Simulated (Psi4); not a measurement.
# UPBE0/cc-pVDZ (density fitting with cc-pvdz-jkfit, sweep point 2) run of AlNH2F (SMILES [NH2][Al][F])

What is the vertical doublet–quartet gap of AlNH2F at UPBE0/cc-pVDZ (density fitting with cc-pvdz-jkfit, sweep point 2)? 

Program for the calculation: Psi4 1.11.

2 further runs of the same task are left out: 2 set aside as unsound or not needed.

## Step 1: The molecule

AlNH2F: 5 atoms, total charge 0, spin state doublet. As SMILES, `[NH2][Al][F]`. Geometry: relaxed at PBE0-D4/def2-TZVP. This is one conformer, not always the lowest.

Bond lengths: N1–Al2 1.765 Å, Al2–F3 1.658 Å, N1–H4 1.007 Å, N1–H5 1.009 Å. Angles: N1–Al2–F3 117.4°, Al2–N1–H4 124.8°, Al2–N1–H5 124.2°, H4–N1–H5 111.0°.

## Step 2: A single-point energy at UPBE0/cc-pVDZ (density fitting with cc-pvdz-jkfit, sweep point 2)

alfh2n.dat reads:

```
memory 1600 MB

molecule {
  0 2
  N     -0.384700     0.499000    -0.263800
  Al     0.632000    -0.282800     0.949500
  F      1.228700    -1.786800     0.590000
  H     -0.804300     1.408300    -0.162700
  H     -0.621700     0.088600    -1.154400
  symmetry c1
}

set {
  basis                cc-pVDZ
  reference            uks
  puream               true
  scf_type             df
  dft_radial_points    99
  dft_spherical_points 590
  df_basis_scf         cc-pvdz-jkfit
  maxiter              150
}

energy_value, wavefunction = energy('pbe0', return_wfn=True)
```

Launch:

```bash
psi4 alfh2n.dat alfh2n.out -n 1
```

alfh2n.out:

```text
[...]
  Running in c1 symmetry.
[...]
  Nuclear repulsion =   91.986394529846010
[...]
  Multiplicity = 2
[...]
  Nalpha       = 16
  Nbeta        = 15
[...]
    Number of basis functions: 56
[...]
   @DF-UKS iter   1:  -397.69503348564257   -3.76529e-01   1.55814e-02 DIIS/ADIIS
[...]
   @DF-UKS iter   9:  -398.01674475410817   -3.27845e-08   7.49500e-07 DIIS
[...]
   @S^2 Observed:                7.520769457E-01
[...]
    Orbital Energies [Eh]
    ---------------------
    Alpha Occupied:
       1A    -56.191518     2A    -24.732069     3A    -14.372962
       4A     -4.207518     5A     -2.737996     6A     -2.737520
       7A     -2.734635     8A     -1.162411     9A     -0.856804
      10A     -0.497266    11A     -0.475157    12A     -0.426908
      13A     -0.403847    14A     -0.398934    15A     -0.277527
      16A     -0.224503
    Alpha Virtual:
      17A     -0.018756    18A      0.042407    19A      0.049009
      20A      0.129095    21A      0.137069    22A      0.195548
      23A      0.224008    24A      0.284176    25A      0.290104
[...]
  @DF-UKS Final Energy:  -398.01674475410817
   => Energetics <=
    Nuclear Repulsion Energy =             91.9863945298460095
    One-Electron Energy =                -735.7346709337155062
    Two-Electron Energy =                 273.4319381246406806
    DFT Exchange-Correlation Energy =     -27.7004064748794256
    Empirical Dispersion Energy =           0.0000000000000000
    VV10 Nonlocal Energy =                  0.0000000000000000
    Total Energy =                       -398.0167447541081742
[...]
 Multipole Moments:
 ------------------------------------------------------------------------------------
     Multipole            Electronic (a.u.)      Nuclear  (a.u.)        Total (a.u.)
 ------------------------------------------------------------------------------------
 L = 1.  Multiply by 2.5417464519 to convert [e a0] to [Debye]
 Dipole X            :          2.5958735           -3.0816253           -0.4857517
 Dipole Y            :         -2.5378801            3.3503810            0.8125009
 Dipole Z            :          2.5422482           -2.6717854           -0.1295372
 Magnitude           :                                                    0.9554540
[...]
```

Run time: 13 s. Hardware: 1 thread of Intel Xeon Platinum 8259CL at 2.50GHz (Skylake/Cascade Lake), shared host; peak memory 0.66 GiB.

## Step 3: The quartet

job.dat reads:

```
memory 1600 mb

molecule {
  0 4
  N     -0.384700     0.499000    -0.263800
  Al     0.632000    -0.282800     0.949500
  F      1.228700    -1.786800     0.590000
  H     -0.804300     1.408300    -0.162700
  H     -0.621700     0.088600    -1.154400
  symmetry c1
}

set {
  basis                cc-pVDZ
  reference            uks
  puream               true
  scf_type             df
  dft_radial_points    99
  dft_spherical_points 590
  df_basis_scf         cc-pvdz-jkfit
  maxiter              150
}

E = energy('pbe0')
print_variables()
```

Launch:

```bash
psi4 -n 1 job.dat job.out
```

job.out:

```text
[...]
  Running in c1 symmetry.
[...]
  Nuclear repulsion =   91.986394529846010
[...]
  Multiplicity = 4
[...]
  Nalpha       = 17
  Nbeta        = 14
[...]
    Number of basis functions: 56
[...]
   @DF-UKS iter   1:  -397.68395872843570   -3.65454e-01   1.03580e-02 DIIS/ADIIS
[...]
   @DF-UKS iter   9:  -397.82143421436280   -1.99190e-08   3.99218e-07 DIIS
[...]
   @S^2 Observed:                3.753783765E+00
[...]
    Orbital Energies [Eh]
    ---------------------
    Alpha Occupied:
       1A    -56.165183     2A    -24.707142     3A    -14.551618
       4A     -4.186088     5A     -2.717034     6A     -2.715138
       7A     -2.714557     8A     -1.139629     9A     -1.032374
      10A     -0.640872    11A     -0.575783    12A     -0.489743
      13A     -0.429377    14A     -0.384549    15A     -0.380385
      16A     -0.221165    17A     -0.096390
    Alpha Virtual:
      18A     -0.008504    19A      0.034603    20A      0.055406
      21A      0.091110    22A      0.200577    23A      0.215220
      24A      0.275890    25A      0.279241    26A      0.283892
[...]
  @DF-UKS Final Energy:  -397.82143421436280
   => Energetics <=
    Nuclear Repulsion Energy =             91.9863945298460095
    One-Electron Energy =                -734.6921509528594925
    Two-Electron Energy =                 272.5520936791732538
    DFT Exchange-Correlation Energy =     -27.6677714705225881
    Empirical Dispersion Energy =           0.0000000000000000
    VV10 Nonlocal Energy =                  0.0000000000000000
    Total Energy =                       -397.8214342143627960
[...]
 Multipole Moments:
 ------------------------------------------------------------------------------------
     Multipole            Electronic (a.u.)      Nuclear  (a.u.)        Total (a.u.)
 ------------------------------------------------------------------------------------
 L = 1.  Multiply by 2.5417464519 to convert [e a0] to [Debye]
 Dipole X            :          1.4626298           -3.0816253           -1.6189955
 Dipole Y            :         -1.7928871            3.3503810            1.5574939
 Dipole Z            :          1.0603312           -2.6717854           -1.6114543
 Magnitude           :                                                    2.7647275
[...]
```

Wall time 13 s (1 thread of Intel Xeon Platinum 8259CL at 2.50GHz (Skylake/Cascade Lake), shared host); peak memory 0.66 GiB.

## Step 4: What came out

Level: UPBE0/cc-pVDZ (density fitting with cc-pvdz-jkfit, sweep point 2).

```
                                        quantity          value
                           doublet: total energy  -398.01674 Eh
                          doublet: dipole moment         2.43 D
     doublet: HOMO energy (highest over α and β)       -6.11 eV
      doublet: LUMO energy (lowest over α and β)       -2.46 eV
                                   doublet: ⟨S²⟩          0.752
                           quartet: total energy  -397.82143 Eh
                          quartet: dipole moment         7.03 D
     quartet: HOMO energy (highest over α and β)       -2.62 eV
                                   quartet: ⟨S²⟩          3.754
vertical energy of the quartet above the doublet       5.315 eV
```

At this shape the quartet lies 5.31 eV (123 kcal/mol) above the doublet.
